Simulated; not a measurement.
Input file:

```yaml
crystal:
  periodic: [false, false, false]
  atoms:
    - {symbol: Hf, position_ang: [0.000000, 0.000000, 1.777301]}
    - {symbol: C, position_ang: [0.000000, 0.000000, -0.308795]}
    - {symbol: O, position_ang: [0.000000, 0.000000, -1.468506]}
basis:
  gaussian: {orbitals: def2-SVP}
magnetization: {spin_polarized: false}
hamiltonian: {xc: {name: PBE0}}
correlation: {method: bccd_t, electrons: outside_noble_gas}
scf: {lower_state_search: off}
output: {forces: true}
```

```sh
$ dft run in.yaml --threads 1 --pin off --events-out ev --progress --plain --max-ram 2393MiB
```

Log:

```
these checks for a lower state are left out or cut short: starts, cluster_reference, orbital_swaps, neighbouring_geometries, increment
596 factors; integrals over basis functions are off by at most 1.3e-3 eV
mean field evaluation 1: about -4350.7580 eV, gradient 9.6e1 eV
mean field evaluation 2: about -4350.7543 eV, gradient 9.6e1 eV
mean field evaluation 4: about -4372.5771 eV, gradient 4.8e1 eV
mean field evaluation 8: about -4379.8965 eV, gradient 8.9e-1 eV
mean field evaluation 16: about -4379.8924 eV, gradient 1.0e-4 eV
mean field -4379.89240478 eV, -160.9580770781 hartree, gradient 4.3e-6 eV, S^2 0.000000; 0 other end points of the search recorded, 0 dependent functions left out; unrestricted orbitals would lower it
6 core orbitals not correlated: weight in the atoms' cores, before any rotation towards them, 0.994 or more for the frozen orbitals, at most 0.003 for the correlated occupied ones
reference -4352.41262699 eV, -159.9482138707 hartree; 7, 7 occupied and 47, 47 virtual orbitals, 596 factors
second order -10.77436287 eV of doubles, -0.34967311 eV of singles
cycle   1  -10.17025913 eV  change    9.3e-1 eV  update   1.5e-1
cycle   2  -10.65956678 eV  change   -4.9e-1 eV  update   8.8e-2
cycle   3  -10.82796285 eV  change   -1.7e-1 eV  update   3.0e-2
cycle   4  -10.84890650 eV  change   -2.1e-2 eV  update   1.5e-2
cycle   5  -10.85136947 eV  change   -2.5e-3 eV  update   7.9e-3
cycle   6  -10.85627970 eV  change   -4.9e-3 eV  update   4.5e-3
cycle   7  -10.85662030 eV  change   -3.4e-4 eV  update   2.2e-3
cycle   8  -10.85681424 eV  change   -1.9e-4 eV  update   1.1e-3
cycle   9  -10.85743021 eV  change   -6.2e-4 eV  update   6.6e-4
cycle  10  -10.85736230 eV  change    6.8e-5 eV  update   3.3e-4
cycle  11  -10.85719499 eV  change    1.7e-4 eV  update   1.5e-4
cycle  12  -10.85729924 eV  change   -1.0e-4 eV  update   8.5e-5
cycle  13  -10.85724536 eV  change    5.4e-5 eV  update   4.4e-5
cycle  14  -10.85725501 eV  change   -9.7e-6 eV  update   2.3e-5
cycle  15  -10.85728016 eV  change   -2.5e-5 eV  update   1.1e-5
cycle  16  -10.85726966 eV  change    1.1e-5 eV  update   6.1e-6
cycle  17  -10.85727320 eV  change   -3.5e-6 eV  update   3.6e-6
cycle  18  -10.85727369 eV  change   -4.9e-7 eV  update   2.0e-6
cycle  19  -10.85727256 eV  change    1.1e-6 eV  update   1.0e-6
cycle  20  -10.85727296 eV  change   -4.0e-7 eV  update   5.4e-7
perturbative correction -0.58790339 eV, -0.0216050510 hartree
the calculation of the forces begins
Total energy: -4363.85780334 eV, -160.3688163438 hartree
Atom 0 at     0.000000     0.000000     1.777301 Å, force    -0.000000     0.000000     0.863598 eV/Å
Atom 1 at     0.000000     0.000000    -0.308795 Å, force    -0.000000    -0.000000     0.816366 eV/Å
Atom 2 at     0.000000     0.000000    -1.468506 Å, force    -0.000000     0.000000    -1.679964 eV/Å
Dipole moment:     0.000000     0.000000     0.444397 e Å
Checks for a lower state left out: starts, cluster_reference, orbital_swaps, neighbouring_geometries, increment
```

Forces (eV/Å):
```
Hf   0.000  0.000  0.864
C    0.000  0.000  0.816
O    0.000  0.000 -1.680
```

Ran on 1 thread of Arm Neoverse V2, shared host: 7.5 s wall, 0.22 GiB peak host memory.
